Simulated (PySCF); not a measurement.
**C4H8N2 (SMILES C=C(N)C(=C)N): levels of theory compared**

Aim: a comparison of 4 runs (B3LYP/6-31G*, PBE0/def2-SVP, wB97X/6-31+G*) of C4H8N2. Input form: a Python script.

The calculation is run with PySCF 2.14.0.

## 1. The system as given

C4H8N2: 14 atoms, total charge 0, spin state singlet. As SMILES, `C=C(N)C(=C)N`. The shape is that of a PBE0-D4/def2-TZVP optimisation. This is a higher conformer, about 7 kJ/mol above the lowest found by a separate search.

Bond lengths: C1–C2 1.334 Å, C2–N3 1.399 Å, C2–C4 1.483 Å, C4–C5 1.339 Å, C4–N6 1.381 Å, C1–H7 1.084 Å, C1–H8 1.080 Å, N3–H9 1.009 Å, N3–H10 1.011 Å, C5–H11 1.079 Å, C5–H12 1.084 Å, N6–H13 1.006 Å, N6–H14 1.005 Å. Some angles: C1–C2–N3 123.8°, C1–C2–C4 122.2°, N3–C2–C4 113.8°, C2–C4–C5 121.3°, C2–C4–N6 114.1°, C5–C4–N6 124.7°, C2–C1–H7 121.4°, C2–C1–H8 120.3°, C2–N3–H9 113.5°, C2–N3–H10 113.6°.

## 2. Energy and gradient at B3LYP/6-31G(d) (spherical functions) (run 1)

The input, input.py:

```python
import pyscf.grad
from pyscf import gto, dft

system = gto.M(
    atom=[
    ('C', (0.707100, 0.452500, 1.652100)),
    ('C', (0.389600, -0.240100, 0.556700)),
    ('N', (0.761200, -1.571300, 0.342100)),
    ('C', (-0.491500, 0.312400, -0.500800)),
    ('C', (-0.315000, 1.552100, -0.974600)),
    ('N', (-1.489100, -0.550300, -0.910400)),
    ('H', (1.382100, 0.049400, 2.399000)),
    ('H', (0.266400, 1.422000, 1.831400)),
    ('H', (1.399700, -1.927700, 1.037200)),
    ('H', (1.104700, -1.750900, -0.591400)),
    ('H', (0.497400, 2.160600, -0.607400)),
    ('H', (-0.972900, 1.970200, -1.727400)),
    ('H', (-1.360400, -1.515900, -0.660300)),
    ('H', (-1.892000, -0.391900, -1.817300)),
],
    verbose=3,
    spin=0,
    max_memory=1860,
    charge=0,
    basis='6-31g*',
)

myscf = dft.RKS(system)
myscf.xc = 'b3lyp'
myscf.grids.level = 5
myscf.conv_tol = 1e-10
myscf.kernel()
if not myscf.converged:
    myscf = myscf.newton().run(myscf.mo_coeff, myscf.mo_occ)

etot = myscf.e_tot
print('E = %.10f Eh' % etot)
grad = myscf.Gradients().kernel()
dip = myscf.dip_moment()
pop, q = myscf.mulliken_pop()
```

Started as:

```
$ OMP_NUM_THREADS=1 python input.py
```

Log:

```text
converged SCF energy = -266.690215837954
[... 9 lines left out ...]
Dipole moment(X, Y, Z, Debye):  1.07539, -2.01698, -1.20591
[... 76 lines left out ...]
pop of  5 N 2pz           0.86415
pop of  5 N 3px           0.60064
pop of  5 N 3py           0.42723
pop of  5 N 3pz           0.52755
pop of  5 N 3dxy          0.00461
pop of  5 N 3dyz          0.00193
pop of  5 N 3dz^2         0.00929
pop of  5 N 3dxz          0.00488
pop of  5 N 3dx2-y2       0.00894
pop of  6 H 1s            0.53072
pop of  6 H 2s            0.35410
pop of  7 H 1s            0.52689
pop of  7 H 2s            0.32592
pop of  8 H 1s            0.51055
pop of  8 H 2s            0.16903
pop of  9 H 1s            0.50900
pop of  9 H 2s            0.17155
pop of  10 H 1s           0.52771
pop of  10 H 2s           0.33676
pop of  11 H 1s           0.52987
pop of  11 H 2s           0.35614
pop of  12 H 1s           0.50396
pop of  12 H 2s           0.16150
pop of  13 H 1s           0.51158
pop of  13 H 2s           0.17053
 ** Mulliken atomic charges  **
charge of    0C =     -0.41319
charge of    1C =      0.27453
charge of    2N =     -0.76926
charge of    3C =      0.30722
charge of    4C =     -0.43915
charge of    5N =     -0.76434
charge of    6H =      0.11519
charge of    7H =      0.14719
charge of    8H =      0.32042
charge of    9H =      0.31944
charge of   10H =      0.13553
charge of   11H =      0.11399
charge of   12H =      0.33454
charge of   13H =      0.31789
```

Wall time 41 s (1 thread of Intel Xeon Platinum 8488C (Sapphire Rapids), shared host); peak memory 1 GiB.

## 3. Energy and gradient at B3LYP/6-31G(d) (Cartesian functions) (run 2)

The input, run.py:

```python
# C=C(N)C(=C)N
import pyscf.grad
from pyscf import gto, dft

mol = gto.Mole()
mol.atom = [
    ('C', (0.707100, 0.452500, 1.652100)),
    ('C', (0.389600, -0.240100, 0.556700)),
    ('N', (0.761200, -1.571300, 0.342100)),
    ('C', (-0.491500, 0.312400, -0.500800)),
    ('C', (-0.315000, 1.552100, -0.974600)),
    ('N', (-1.489100, -0.550300, -0.910400)),
    ('H', (1.382100, 0.049400, 2.399000)),
    ('H', (0.266400, 1.422000, 1.831400)),
    ('H', (1.399700, -1.927700, 1.037200)),
    ('H', (1.104700, -1.750900, -0.591400)),
    ('H', (0.497400, 2.160600, -0.607400)),
    ('H', (-0.972900, 1.970200, -1.727400)),
    ('H', (-1.360400, -1.515900, -0.660300)),
    ('H', (-1.892000, -0.391900, -1.817300)),
]
mol.verbose = 4
mol.cart = True
mol.max_memory = 1860
mol.basis = '6-31g*'
mol.spin = 0
mol.charge = 0
mol.build()

myscf = dft.RKS(mol, xc='b3lyp')
myscf.grids.level = 5
myscf.conv_tol = 1e-10
myscf.kernel()
if not myscf.converged:
    myscf = myscf.newton().run(myscf.mo_coeff, myscf.mo_occ)

e_final = myscf.e_tot
print('Final energy', e_final)
grad = myscf.Gradients().kernel()
myscf.analyze()
```

Started as:

```
$ OMP_NUM_THREADS=1 python run.py
```

Log:

```text
PySCF version 2.14.0

[... 101 lines left out ...]
Nuclear Repulsion Energy =             230.704269732851543
[... 11 lines left out ...]
MO #6   energy= -10.1462592556758  occ= 2
[... 9 lines left out ...]
MO #16  energy= -0.424255421126048 occ= 2
[... 9 lines left out ...]
MO #26  energy= 0.0968358773162992 occ= 0
[... 9 lines left out ...]
MO #36  energy= 0.361658136645068  occ= 0
[... 9 lines left out ...]
MO #46  energy= 0.684267287216931  occ= 0
[... 9 lines left out ...]
MO #56  energy= 0.901117207332357  occ= 0
[... 9 lines left out ...]
MO #66  energy= 1.17611433533872   occ= 0
[... 9 lines left out ...]
MO #76  energy= 1.74013288640076   occ= 0
[... 9 lines left out ...]
MO #86  energy= 2.2390464029241    occ= 0
[... 9 lines left out ...]
MO #96  energy= 2.6606468104515    occ= 0
[... 9 lines left out ...]
MO #106 energy= 4.54489419194159   occ= 0
[... 84 lines left out ...]
pop of  5  N 3py          0.00390
pop of  5  N 3pz          0.00747
pop of  5  N 3dxx         0.00089
pop of  5  N 3dxy         0.00141
pop of  5  N 3dxz         0.00163
pop of  5  N 3dyy         0.00151
pop of  5  N 3dyz         0.00055
pop of  5  N 3dzz         0.00167
pop of  6  H 1s           0.89685
pop of  6  H 2s           0.00727
pop of  7  H 1s           0.87403
pop of  7  H 2s           0.00865
pop of  8  H 1s           0.77096
pop of  8  H 2s           0.01287
pop of  9  H 1s           0.77280
pop of  9  H 2s           0.01278
pop of  10  H 1s          0.88058
pop of  10  H 2s          0.00809
pop of  11  H 1s          0.89684
pop of  11  H 2s          0.00722
pop of  12  H 1s          0.76113
pop of  12  H 2s          0.01496
pop of  13  H 1s          0.76972
pop of  13  H 2s          0.01320
 ** Mulliken atomic charges  **
charge of    0C =     -0.31639
charge of    1C =      0.10058
charge of    2N =     -0.42261
charge of    3C =      0.10217
charge of    4C =     -0.34485
charge of    5N =     -0.41097
charge of    6H =      0.09588
charge of    7H =      0.11733
charge of    8H =      0.21617
charge of    9H =      0.21442
charge of   10H =      0.11133
charge of   11H =      0.09594
charge of   12H =      0.22392
charge of   13H =      0.21708
Dipole moment(X, Y, Z, Debye):  1.07982, -2.00864, -1.20408
```

Run time: 41 s. Hardware: 1 thread of Intel Xeon Platinum 8488C (Sapphire Rapids), shared host; peak memory 1.1 GiB.

Run 3 isn't shown in full; the table further down has it.

## 4. Energy and gradient at wB97X/6-31+G(d) (spherical functions) (run 4)

The input, job.py:

```python
import pyscf.grad
from pyscf import gto, dft

molecule = gto.Mole()
molecule.atom = '''
C    0.707100   0.452500   1.652100
C    0.389600  -0.240100   0.556700
N    0.761200  -1.571300   0.342100
C   -0.491500   0.312400  -0.500800
C   -0.315000   1.552100  -0.974600
N   -1.489100  -0.550300  -0.910400
H    1.382100   0.049400   2.399000
H    0.266400   1.422000   1.831400
H    1.399700  -1.927700   1.037200
H    1.104700  -1.750900  -0.591400
H    0.497400   2.160600  -0.607400
H   -0.972900   1.970200  -1.727400
H   -1.360400  -1.515900  -0.660300
H   -1.892000  -0.391900  -1.817300
'''
molecule.basis = '6-31+g*'
molecule.verbose = 4
molecule.charge = 0
molecule.max_memory = 1860
molecule.build()

calc0 = dft.RKS(molecule, xc='wb97x')
calc0.conv_tol = 1e-10
calc0.grids.level = 5
calc0.kernel()
if not calc0.converged:
    calc0 = calc0.newton().run(calc0.mo_coeff, calc0.mo_occ)

e_final = calc0.e_tot
print('E = %.10f Eh' % e_final)
grad = calc0.Gradients().kernel()
dip = calc0.dip_moment()
pop, q = calc0.mulliken_pop()
```

Started as:

```
$ OMP_NUM_THREADS=1 python job.py
```

Log:

```text
PySCF version 2.14.0

[... 85 lines left out ...]
converged SCF energy = -266.633249599903
[... 13 lines left out ...]
Dipole moment(X, Y, Z, Debye):  1.10098, -1.78237, -1.11190
[... 100 lines left out ...]
pop of  5 N 3pz           0.54283
pop of  5 N 4px           0.05932
pop of  5 N 4py           0.00640
pop of  5 N 4pz           0.03154
pop of  5 N 3dxy          0.00480
pop of  5 N 3dyz          0.00199
pop of  5 N 3dz^2         0.00945
pop of  5 N 3dxz          0.00478
pop of  5 N 3dx2-y2       0.00877
pop of  6 H 1s            0.52521
pop of  6 H 2s            0.29649
pop of  7 H 1s            0.52153
pop of  7 H 2s            0.26648
pop of  8 H 1s            0.50720
pop of  8 H 2s            0.10143
pop of  9 H 1s            0.50499
pop of  9 H 2s            0.09930
pop of  10 H 1s           0.52203
pop of  10 H 2s           0.27359
pop of  11 H 1s           0.52475
pop of  11 H 2s           0.29292
pop of  12 H 1s           0.49972
pop of  12 H 2s           0.08634
pop of  13 H 1s           0.50742
pop of  13 H 2s           0.10862
 ** Mulliken atomic charges  **
charge of    0C =     -0.58736
charge of    1C =      0.26542
charge of    2N =     -0.91787
charge of    3C =      0.35355
charge of    4C =     -0.60978
charge of    5N =     -0.86592
charge of    6H =      0.17830
charge of    7H =      0.21199
charge of    8H =      0.39137
charge of    9H =      0.39571
charge of   10H =      0.20438
charge of   11H =      0.18232
charge of   12H =      0.41394
charge of   13H =      0.38396
```

It took 1.8 min on 1 thread of Intel Xeon Platinum 8488C (Sapphire Rapids), shared host; peak memory 1.3 GiB.

## 5. All runs side by side

| run | level | Cartesian functions | energy (Eh) | dipole moment (D) | HOMO energy (eV) | LUMO energy (eV) | wall time |
| --- | --- | --- | --- | --- | --- | --- | --- |
| 1 | B3LYP/6-31G* (spherical functions) | no | -266.690216 | 2.58 | -5.15 | 0.44 | 41 s |
| 2 | B3LYP/6-31G* (Cartesian functions) | yes | -266.695619 | 2.58 | -5.15 | 0.43 | 41 s |
| 3 | PBE0/def2-SVP | no | -266.197451 | 2.61 | -5.61 | 0.35 | 49 s |
| 4 | wB97X/6-31+G* (spherical functions) | no | -266.633250 | 2.37 | -8.06 | 1.86 | 1.8 min |

## 6. Outcome

```
                       quantity          value
            run 4: total energy  -266.63325 Eh
           run 4: dipole moment         2.37 D
             run 4: HOMO energy       -8.06 eV
             run 4: LUMO energy        1.86 eV
           run 4: HOMO–LUMO gap        9.91 eV
run 4: largest force on an atom     0.296 eV/Å
```

**Reading.** The dipole moment (its size) runs from 2.37 D (wB97X/6-31+G*) to 2.61 D (PBE0/def2-SVP). The two ends differ in method and basis. The HOMO–LUMO gap runs from 5.59 eV (B3LYP/6-31G*) to 9.91 eV (wB97X/6-31+G*). Totals of different functionals can't be ranked against each other. All runs together took 4 min, the longest 1.8 min.
